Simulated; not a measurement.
# C₅H₁₂: geometry at several levels

The task, for C₅H₁₂: geometry at several levels.

Computed with an electronic-structure code (the levels named in each step, unless a step's input says otherwise).

### Step 1. The system as given

Bond lengths (14 of 16 bonds, heavy atoms first): C1–C2 1.524 Å, C2–C3 1.526 Å, C3–C4 1.527 Å, C4–C5 1.524 Å, C1–H6 1.086 Å, C1–H7 1.088 Å, C1–H8 1.094 Å, C2–H9 1.096 Å, C2–H10 1.087 Å, C3–H11 1.094 Å, C3–H12 1.091 Å, C4–H13 1.091 Å, C4–H14 1.096 Å, C5–H15 1.088 Å. Angles (14 of 30 angles, heavy atoms first): C1–C2–C3 111.9°, C2–C3–C4 112.2°, C3–C4–C5 112.0°, C1–C2–H9 109.2°, C1–C2–H10 109.3°, C3–C2–H9 109.1°, C3–C2–H10 109.5°, C2–C1–H6 110.5°, C2–C1–H7 110.7°, C2–C1–H8 110.6°, C2–C3–H11 109.2°, C2–C3–H12 109.4°, C4–C3–H11 109.2°, C4–C3–H12 109.3°.

Coordinates:

```xyz
17

C    -2.5162   -0.0090    0.4140
C    -1.2830   -0.0065   -0.4811
C     0.0102   -0.0022    0.3296
C     1.2495    0.0089   -0.5624
C     2.5375    0.0075    0.2518
H    -2.5225   -0.8902    1.0492
H    -3.4251   -0.0061   -0.1836
H    -2.5238    0.8735    1.0603
H    -1.3056    0.8809   -1.1242
H    -1.3046   -0.8818   -1.1248
H     0.0259    0.8793    0.9771
H     0.0368   -0.8837    0.9728
H     1.2232    0.8870   -1.2089
H     1.2307   -0.8757   -1.2097
H     3.4062    0.0074   -0.4030
H     2.5913   -0.8778    0.8780
H     2.5848    0.8858    0.8892
```

### Step 2. A rough first relaxation, PBE-D4/def2-SVP

This run stands in another session on the same molecule. It ended at:

```xyz
17

C    -2.5494   -0.0075    0.4120
C    -1.3010   -0.0024   -0.4711
C     0.0104   -0.0012    0.3203
C     1.2671    0.0047   -0.5553
C     2.5707    0.0059    0.2440
H    -2.5763   -0.9026    1.0684
H    -3.4804   -0.0080   -0.1903
H    -2.5803    0.8842    1.0730
H    -1.3213    0.8850   -1.1430
H    -1.3171   -0.8867   -1.1472
H     0.0302    0.8834    0.9978
H     0.0349   -0.8894    0.9929
H     1.2387    0.8923   -1.2265
H     1.2435   -0.8793   -1.2316
H     3.4603    0.0106   -0.4179
H     2.6453   -0.8893    0.8967
H     2.6401    0.8975    0.9023
```

### Step 3. Relaxation, r2SCAN-D4/def2-TZVP

input.yaml reads:

```yaml
crystal:
  periodic: [false, false, false]
  atoms:
    - { symbol: C, position_ang: [-2.5493875, -0.00746767, 0.41195673] }
    - { symbol: C, position_ang: [-1.3009752, -0.00241624, -0.47113173] }
    - { symbol: C, position_ang: [0.0103939, -0.00115389, 0.32026708] }
    - { symbol: C, position_ang: [1.26708455, 0.00465122, -0.55534013] }
    - { symbol: C, position_ang: [2.5706834, 0.00593854, 0.24404988] }
    - { symbol: H, position_ang: [-2.57633693, -0.90261631, 1.06843241] }
    - { symbol: H, position_ang: [-3.48044964, -0.00800224, -0.19025633] }
    - { symbol: H, position_ang: [-2.58029778, 0.88419983, 1.07297242] }
    - { symbol: H, position_ang: [-1.32130586, 0.88497936, -1.14298561] }
    - { symbol: H, position_ang: [-1.31708489, -0.88669422, -1.14721394] }
    - { symbol: H, position_ang: [0.03017944, 0.88343926, 0.99776873] }
    - { symbol: H, position_ang: [0.03490581, -0.88935622, 0.99288128] }
    - { symbol: H, position_ang: [1.23871548, 0.89232272, -1.22654916] }
    - { symbol: H, position_ang: [1.2434849, -0.87934968, -1.23155333] }
    - { symbol: H, position_ang: [3.46027037, 0.0106087, -0.41787796] }
    - { symbol: H, position_ang: [2.64534102, -0.88929154, 0.89671208] }
    - { symbol: H, position_ang: [2.64012892, 0.89751836, 0.90226758] }
basis:
  gaussian: { orbitals: def2-TZVP }
hamiltonian:
  xc: r2scan
  dispersion: d4
relax:
  f_tol: 0.004
  max_steps: 150
```

The run is started by

```console
$ dft run input.yaml --threads 4 --pin off --max-ram 10240MiB --backend cpu --events-out ev --progress --plain --runs-dir out
```

Standard output:

```text
Warning: RAYON_NUM_THREADS=4 ignored (pool sized by the plan → 4); use --threads N
The last accepted step is kept in <dir> (removed where the run ends without a failure and the disk answers)
Engine: dft, x86_64-unknown-linux-gnu
Functional definition: r2SCAN
  parameter k0 = 0.174
  parameter k1 = 0.065
  parameter a1 = 4.9479
  exchange = r2scan_x(k0 = k0, k1 = k1, a1 = a1)
  correlation = r2scan_c
1428 factors; their error is unknown
mean field evaluation 1: about -5362.3512 eV, gradient 8.4e1 eV
mean field evaluation 2: about -5345.1957 eV, gradient 1.1e2 eV
mean field evaluation 4: about -5379.6831 eV, gradient 6.0e0 eV
mean field evaluation 8: about -5379.7824 eV, gradient 7.5e-2 eV
mean field evaluation 16: about -5379.7195 eV, gradient 7.0e-5 eV
mean field -5379.71947327 eV, -197.7010441377 hartree, gradient 7.0e-5 eV, S^2 0.000000; 0 other end points of the search recorded, 0 dependent functions left out
the calculation of the forces begins
reference -5379.71948741 eV, -197.7010446576 hartree; 21, 21 occupied and 206, 206 virtual orbitals, 1428 factors
relax step   1: F+E_penalty+E_count = -5379.79581957 eV  Δ(F+E_penalty+E_count) = +0.000e0 eV  max|allowed force component| = 4.751e-1 eV/Å  Δτ_max = 0.0000 Å  (28 SCF iters, accepted)
these checks for a lower state are left out or cut short: starts, cluster_reference, orbital_swaps, neighbouring_geometries, increment
1428 factors; their error is unknown
mean field -5379.77003907 eV, -197.7029023967 hartree, gradient 1.8e-5 eV, S^2 0.000000; 0 other end points of the search recorded, 0 dependent functions left out
the calculation of the forces begins
reference -5379.77005309 eV, -197.7029029119 hartree; 21, 21 occupied and 206, 206 virtual orbitals, 1428 factors
relax step   2: F+E_penalty+E_count = -5379.84670854 eV  Δ(F+E_penalty+E_count) = -5.089e-2 eV  max|allowed force component| = 1.456e-1 eV/Å  Δτ_max = 0.0300 Å  (32 SCF iters, accepted)
these checks for a lower state are left out or cut short: starts, cluster_reference, orbital_swaps, neighbouring_geometries, increment
1428 factors; their error is unknown
mean field -5379.77490551 eV, -197.7030812351 hartree, gradient 1.8e-5 eV, S^2 0.000000; 0 other end points of the search recorded, 0 dependent functions left out
the calculation of the forces begins
reference -5379.77491950 eV, -197.7030817493 hartree; 21, 21 occupied and 206, 206 virtual orbitals, 1428 factors
relax step   3: F+E_penalty+E_count = -5379.85153962 eV  Δ(F+E_penalty+E_count) = -4.831e-3 eV  max|allowed force component| = 5.269e-2 eV/Å  Δτ_max = 0.0101 Å  (32 SCF iters, accepted)
these checks for a lower state are left out or cut short: starts, cluster_reference, orbital_swaps, neighbouring_geometries, increment
1428 factors; their error is unknown
mean field evaluation 32: about -5379.8202 eV, gradient 7.5e-1 eV
mean field -5379.77514573 eV, -197.7030900630 hartree, gradient 1.8e-5 eV, S^2 0.000000; 0 other end points of the search recorded, 0 dependent functions left out
the calculation of the forces begins
reference -5379.77515971 eV, -197.7030905769 hartree; 21, 21 occupied and 206, 206 virtual orbitals, 1428 factors
relax step   4: F+E_penalty+E_count = -5379.85183425 eV  Δ(F+E_penalty+E_count) = -2.946e-4 eV  max|allowed force component| = 1.006e-2 eV/Å  Δτ_max = 0.0043 Å  (31 SCF iters, accepted)
these checks for a lower state are left out or cut short: starts, cluster_reference, orbital_swaps, neighbouring_geometries, increment
1428 factors; their error is unknown
mean field -5379.77517043 eV, -197.7030909708 hartree, gradient 1.8e-5 eV, S^2 0.000000; 0 other end points of the search recorded, 0 dependent functions left out
the calculation of the forces begins
reference -5379.77518442 eV, -197.7030914848 hartree; 21, 21 occupied and 206, 206 virtual orbitals, 1428 factors
relax step   5: F+E_penalty+E_count = -5379.85184520 eV  Δ(F+E_penalty+E_count) = -1.095e-5 eV  max|allowed force component| = 4.350e-3 eV/Å  Δτ_max = 0.0018 Å  (33 SCF iters, accepted)
these checks for a lower state are left out or cut short: starts, cluster_reference, orbital_swaps, neighbouring_geometries, increment
1428 factors; their error is unknown
mean field -5379.77517254 eV, -197.7030910482 hartree, gradient 1.8e-5 eV, S^2 0.000000; 0 other end points of the search recorded, 0 dependent functions left out
the calculation of the forces begins
reference -5379.77518653 eV, -197.7030915622 hartree; 21, 21 occupied and 206, 206 virtual orbitals, 1428 factors
relax step   6: F+E_penalty+E_count = -5379.85184864 eV  Δ(F+E_penalty+E_count) = -3.436e-6 eV  max|allowed force component| = 2.794e-4 eV/Å  Δτ_max = 0.0007 Å  (33 SCF iters, accepted)
1428 factors; their error is unknown
mean field evaluation 64: about -5379.8182 eV, gradient 1.2e0 eV
mean field -5379.77517254 eV, -197.7030910482 hartree, gradient 1.8e-5 eV, S^2 0.000000; 1 other end points of the search recorded, 0 dependent functions left out
the calculation of the forces begins
reference -5379.77518653 eV, -197.7030915622 hartree; 21, 21 occupied and 206, 206 virtual orbitals, 1428 factors
Total energy: -5379.85186262 eV, -197.7059093568 hartree
Atom 0 at    -2.528202    -0.007618     0.413740 Å, force    -0.000039     0.000005     0.000111 eV/Å
Atom 1 at    -1.291248    -0.002147    -0.475500 Å, force     0.000002     0.000001    -0.000193 eV/Å
Atom 2 at     0.010321    -0.000926     0.317983 Å, force     0.000002    -0.000012     0.000073 eV/Å
Atom 3 at     1.257095     0.004642    -0.559070 Å, force    -0.000015    -0.000008    -0.000192 eV/Å
Atom 4 at     2.549664     0.005787     0.247217 Å, force     0.000046     0.000005     0.000109 eV/Å
Atom 5 at    -2.543430    -0.891429     1.058090 Å, force     0.000014     0.000067    -0.000001 eV/Å
Atom 6 at    -3.448626    -0.008396    -0.174879 Å, force    -0.000276    -0.000004     0.000056 eV/Å
Atom 7 at    -2.547889     0.872702     1.062731 Å, force    -0.000004    -0.000075    -0.000008 eV/Å
Atom 8 at    -1.312397     0.875894    -1.132652 Å, force     0.000233     0.000059     0.000033 eV/Å
Atom 9 at    -1.307949    -0.876824    -1.137248 Å, force     0.000236    -0.000043     0.000006 eV/Å
Atom 10 at     0.029753     0.874152     0.981559 Å, force    -0.000005    -0.000012    -0.000061 eV/Å
Atom 11 at     0.034266    -0.879446     0.976846 Å, force     0.000002     0.000018    -0.000031 eV/Å
Atom 12 at     1.230514     0.882718    -1.215977 Å, force    -0.000234     0.000055     0.000041 eV/Å
Atom 13 at     1.235018    -0.870000    -1.220708 Å, force    -0.000232    -0.000047     0.000028 eV/Å
Atom 14 at     3.429537     0.009857    -0.400441 Å, force     0.000279    -0.000012     0.000038 eV/Å
Atom 15 at     2.611756    -0.877894     0.888928 Å, force    -0.000010     0.000074     0.000007 eV/Å
Atom 16 at     2.607167     0.886236     0.893780 Å, force    -0.000000    -0.000069    -0.000015 eV/Å
Dipole moment:    -0.000602     0.000046    -0.018355 e Å
```

Wall time 71 s (4 threads of AMD EPYC (Zen 3), shared host); peak memory 0.31 GiB.

Step by step:

| step | E - E(step 1) (eV) | largest force component (eV/Å) |
| --- | --- | --- |
| 1 | 0.0000 | 0.4751 |
| 2 | -0.0509 | 0.1456 |
| 3 | -0.0557 | 0.0527 |
| 4 | -0.0560 | 0.0101 |
| 5 | -0.0560 | 0.0043 |
| 6 | -0.0560 | 0.0003 |

Step 1 is the start.

Before: Bond lengths (14 of 16 bonds, heavy atoms first): C1–C2 1.529 Å, C2–C3 1.532 Å, C3–C4 1.532 Å, C4–C5 1.529 Å, C1–H6 1.110 Å, C1–H7 1.109 Å, C1–H8 1.110 Å, C2–H9 1.113 Å, C2–H10 1.113 Å, C3–H11 1.114 Å, C3–H12 1.114 Å, C4–H13 1.113 Å, C4–H14 1.113 Å, C5–H15 1.109 Å. Angles (14 of 30 angles, heavy atoms first): C1–C2–C3 113.6°, C2–C3–C4 114.0°, C3–C4–C5 113.6°, C1–C2–H9 109.6°, C1–C2–H10 109.7°, C3–C2–H9 109.1°, C3–C2–H10 109.1°, C2–C1–H6 111.3°, C2–C1–H7 111.8°, C2–C1–H8 111.3°, C2–C3–H11 109.3°, C2–C3–H12 109.3°, C4–C3–H11 109.3°, C4–C3–H12 109.3°.

After: Bond lengths (14 of 16 bonds, heavy atoms first): C1–C2 1.523 Å, C2–C3 1.524 Å, C3–C4 1.524 Å, C4–C5 1.523 Å, C1–H6 1.094 Å, C1–H7 1.093 Å, C1–H8 1.094 Å, C2–H9 1.097 Å, C2–H10 1.097 Å, C3–H11 1.098 Å, C3–H12 1.098 Å, C4–H13 1.097 Å, C4–H14 1.097 Å, C5–H15 1.093 Å. Angles (14 of 30 angles, heavy atoms first): C1–C2–C3 112.9°, C2–C3–C4 113.5°, C3–C4–C5 112.9°, C1–C2–H9 109.7°, C1–C2–H10 109.7°, C3–C2–H9 109.1°, C3–C2–H10 109.1°, C2–C1–H6 111.0°, C2–C1–H7 111.7°, C2–C1–H8 111.0°, C2–C3–H11 109.3°, C2–C3–H12 109.3°, C4–C3–H11 109.3°, C4–C3–H12 109.3°.

### Step 4. Relaxation, B3LYP-D4/def2-TZVP

Edit input.yaml of step 3 so:

```diff
@@ -23,3 +23,3 @@
 hamiltonian:
-  xc: r2scan
+  xc: { name: B3LYP }
   dispersion: d4
```

The run is started by

```console
$ dft run input.yaml --threads 4 --pin off --max-ram 10240MiB --backend cpu --events-out ev --progress --plain --runs-dir out
```

Standard output:

```text
Warning: RAYON_NUM_THREADS=4 ignored (pool sized by the plan → 4); use --threads N
The last accepted step is kept in <dir> (removed where the run ends without a failure and the disk answers)
Engine: dft, x86_64-unknown-linux-gnu
Functional definition: B3LYP
  parameter a0 = 0.2
  parameter ax = 0.72
  parameter ac = 0.81
  exchange = (1 - a0 - ax)*slater_x + ax*b88_x + a0*exact_x
  correlation = (1 - ac)*vwn_rpa_c + ac*lyp_c
1428 factors; their error is unknown
mean field evaluation 1: about -5367.9258 eV, gradient 8.1e1 eV
mean field evaluation 2: about -5355.2809 eV, gradient 1.0e2 eV
mean field evaluation 4: about -5383.6595 eV, gradient 4.8e0 eV
mean field evaluation 8: about -5383.7184 eV, gradient 3.8e-2 eV
mean field evaluation 16: about -5383.6735 eV, gradient 1.2e-5 eV
mean field -5383.67345443 eV, -197.8463502654 hartree, gradient 1.2e-5 eV, S^2 0.000000; 0 other end points of the search recorded, 0 dependent functions left out
the calculation of the forces begins
reference -5383.67378359 eV, -197.8463623616 hartree; 21, 21 occupied and 206, 206 virtual orbitals, 1428 factors
relax step   1: F+E_penalty+E_count = -5384.12172992 eV  Δ(F+E_penalty+E_count) = +0.000e0 eV  max|allowed force component| = 5.588e-1 eV/Å  Δτ_max = 0.0000 Å  (26 SCF iters, accepted)
these checks for a lower state are left out or cut short: starts, cluster_reference, orbital_swaps, neighbouring_geometries, increment
1428 factors; their error is unknown
mean field -5383.72704642 eV, -197.8483197348 hartree, gradient 1.1e-5 eV, S^2 0.000000; 0 other end points of the search recorded, 0 dependent functions left out
the calculation of the forces begins
reference -5383.72737243 eV, -197.8483317154 hartree; 21, 21 occupied and 206, 206 virtual orbitals, 1428 factors
relax step   2: F+E_penalty+E_count = -5384.17727611 eV  Δ(F+E_penalty+E_count) = -5.555e-2 eV  max|allowed force component| = 1.810e-1 eV/Å  Δτ_max = 0.0241 Å  (29 SCF iters, accepted)
these checks for a lower state are left out or cut short: starts, cluster_reference, orbital_swaps, neighbouring_geometries, increment
1428 factors; their error is unknown
mean field -5383.73245448 eV, -197.8485184770 hartree, gradient 1.1e-5 eV, S^2 0.000000; 0 other end points of the search recorded, 0 dependent functions left out
the calculation of the forces begins
reference -5383.73277944 eV, -197.8485304194 hartree; 21, 21 occupied and 206, 206 virtual orbitals, 1428 factors
relax step   3: F+E_penalty+E_count = -5384.18284534 eV  Δ(F+E_penalty+E_count) = -5.569e-3 eV  max|allowed force component| = 4.573e-2 eV/Å  Δτ_max = 0.0083 Å  (29 SCF iters, accepted)
these checks for a lower state are left out or cut short: starts, cluster_reference, orbital_swaps, neighbouring_geometries, increment
1428 factors; their error is unknown
mean field evaluation 32: about -5383.7679 eV, gradient 6.7e-1 eV
mean field -5383.73233770 eV, -197.8485141855 hartree, gradient 1.1e-5 eV, S^2 0.000000; 0 other end points of the search recorded, 0 dependent functions left out
the calculation of the forces begins
reference -5383.73266253 eV, -197.8485261229 hartree; 21, 21 occupied and 206, 206 virtual orbitals, 1428 factors
relax step   4: F+E_penalty+E_count = -5384.18296048 eV  Δ(F+E_penalty+E_count) = -1.151e-4 eV  max|allowed force component| = 1.473e-2 eV/Å  Δτ_max = 0.0028 Å  (29 SCF iters, accepted)
these checks for a lower state are left out or cut short: starts, cluster_reference, orbital_swaps, neighbouring_geometries, increment
1428 factors; their error is unknown
mean field -5383.73249116 eV, -197.8485198251 hartree, gradient 1.1e-5 eV, S^2 0.000000; 0 other end points of the search recorded, 0 dependent functions left out
the calculation of the forces begins
reference -5383.73281604 eV, -197.8485317644 hartree; 21, 21 occupied and 206, 206 virtual orbitals, 1428 factors
relax step   5: F+E_penalty+E_count = -5384.18298138 eV  Δ(F+E_penalty+E_count) = -2.090e-5 eV  max|allowed force component| = 2.585e-3 eV/Å  Δτ_max = 0.0016 Å  (29 SCF iters, accepted)
1428 factors; their error is unknown
mean field evaluation 64: about -5383.7325 eV, gradient 7.6e-4 eV
mean field -5383.73249116 eV, -197.8485198251 hartree, gradient 1.1e-5 eV, S^2 0.000000; 1 other end points of the search recorded, 0 dependent functions left out
the calculation of the forces begins
reference -5383.73281604 eV, -197.8485317644 hartree; 21, 21 occupied and 206, 206 virtual orbitals, 1428 factors
Total energy: -5384.18330627 eV, -197.8650869748 hartree
Atom 0 at    -2.536369    -0.007621     0.413423 Å, force     0.000215    -0.000001     0.000611 eV/Å
Atom 1 at    -1.294277    -0.002177    -0.473465 Å, force    -0.001595    -0.000013    -0.000395 eV/Å
Atom 2 at     0.010384    -0.000942     0.319890 Å, force    -0.000084     0.000001    -0.002585 eV/Å
Atom 3 at     1.260252     0.004654    -0.557238 Å, force     0.001565     0.000008    -0.000499 eV/Å
Atom 4 at     2.557793     0.005811     0.246365 Å, force    -0.000175    -0.000002     0.000624 eV/Å
Atom 5 at    -2.556415    -0.890794     1.056935 Å, force    -0.000417     0.000358     0.000531 eV/Å
Atom 6 at    -3.452744    -0.008385    -0.180015 Å, force    -0.000551     0.000001    -0.000112 eV/Å
Atom 7 at    -2.560854     0.872076     1.061527 Å, force    -0.000444    -0.000371     0.000520 eV/Å
Atom 8 at    -1.317207     0.874373    -1.129727 Å, force     0.001867    -0.000582    -0.000037 eV/Å
Atom 9 at    -1.312776    -0.875414    -1.134264 Å, force     0.001838     0.000597    -0.000110 eV/Å
Atom 10 at     0.029768     0.872668     0.982149 Å, force     0.000013    -0.000364     0.000230 eV/Å
Atom 11 at     0.034290    -0.878005     0.977421 Å, force     0.000003     0.000384     0.000281 eV/Å
Atom 12 at     1.235519     0.881277    -1.213334 Å, force    -0.001876    -0.000585     0.000051 eV/Å
Atom 13 at     1.240015    -0.868509    -1.218086 Å, force    -0.001831     0.000594     0.000045 eV/Å
Atom 14 at     3.433310     0.009927    -0.405836 Å, force     0.000543    -0.000019    -0.000148 eV/Å
Atom 15 at     2.624642    -0.877248     0.886866 Å, force     0.000461     0.000362     0.000516 eV/Å
Atom 16 at     2.620020     0.885620     0.891787 Å, force     0.000468    -0.000367     0.000475 eV/Å
Dipole moment:    -0.000635     0.000048    -0.019346 e Å
```

It took 57 s on 4 threads of AMD EPYC (Zen 3), shared host; peak memory 0.63 GiB.

Relaxation path:

| step | energy from step 1 (eV) | largest force component (eV/Å) |
| --- | --- | --- |
| 1 | 0.0000 | 0.5588 |
| 2 | -0.0555 | 0.1810 |
| 3 | -0.0611 | 0.0457 |
| 4 | -0.0612 | 0.0147 |
| 5 | -0.0613 | 0.0026 |

Step 1 is the start.

Before: Bond lengths (14 of 16 bonds, heavy atoms first): C1–C2 1.529 Å, C2–C3 1.532 Å, C3–C4 1.532 Å, C4–C5 1.529 Å, C1–H6 1.110 Å, C1–H7 1.109 Å, C1–H8 1.110 Å, C2–H9 1.113 Å, C2–H10 1.113 Å, C3–H11 1.114 Å, C3–H12 1.114 Å, C4–H13 1.113 Å, C4–H14 1.113 Å, C5–H15 1.109 Å. Angles (14 of 30 angles, heavy atoms first): C1–C2–C3 113.6°, C2–C3–C4 114.0°, C3–C4–C5 113.6°, C1–C2–H9 109.6°, C1–C2–H10 109.7°, C3–C2–H9 109.1°, C3–C2–H10 109.1°, C2–C1–H6 111.3°, C2–C1–H7 111.8°, C2–C1–H8 111.3°, C2–C3–H11 109.3°, C2–C3–H12 109.3°, C4–C3–H11 109.3°, C4–C3–H12 109.3°.

After: Bond lengths (14 of 16 bonds, heavy atoms first): C1–C2 1.526 Å, C2–C3 1.527 Å, C3–C4 1.527 Å, C4–C5 1.526 Å, C1–H6 1.093 Å, C1–H7 1.092 Å, C1–H8 1.093 Å, C2–H9 1.095 Å, C2–H10 1.095 Å, C3–H11 1.096 Å, C3–H12 1.096 Å, C4–H13 1.095 Å, C4–H14 1.095 Å, C5–H15 1.092 Å. Angles (14 of 30 angles, heavy atoms first): C1–C2–C3 113.2°, C2–C3–C4 113.6°, C3–C4–C5 113.2°, C1–C2–H9 109.5°, C1–C2–H10 109.5°, C3–C2–H9 109.2°, C3–C2–H10 109.2°, C2–C1–H6 111.1°, C2–C1–H7 111.5°, C2–C1–H8 111.1°, C2–C3–H11 109.2°, C2–C3–H12 109.2°, C4–C3–H11 109.2°, C4–C3–H12 109.2°.

### Step 5. The levels compared

```csv
level,C1–C2 (Å),C2–C3 (Å),C3–C4 (Å),rotational constants (MHz),dipole (D),CPU time
r2SCAN-D4/def2-TZVP,1.5234,1.5244,1.5244,"17084, 1952.3, 1852",0.09,3.9 min
B3LYP-D4/def2-TZVP,1.5262,1.5269,1.5269,"17138, 1940.7, 1842",0.09,3.2 min
```

Constants are for the commonest isotopes at the equilibrium geometry; times are CPU times of the relaxations.

### Step 6. Outcome

| quantity | value |
| --- | --- |
| C1–C2 at B3LYP-D4/def2-TZVP | 1.526 Å |
| C2–C3 at B3LYP-D4/def2-TZVP | 1.527 Å |
| C3–C4 at B3LYP-D4/def2-TZVP | 1.527 Å |

What this shows: The C1–C2 distance spreads over 0.003 Å, from r2SCAN-D4/def2-TZVP (shortest) to B3LYP-D4/def2-TZVP.
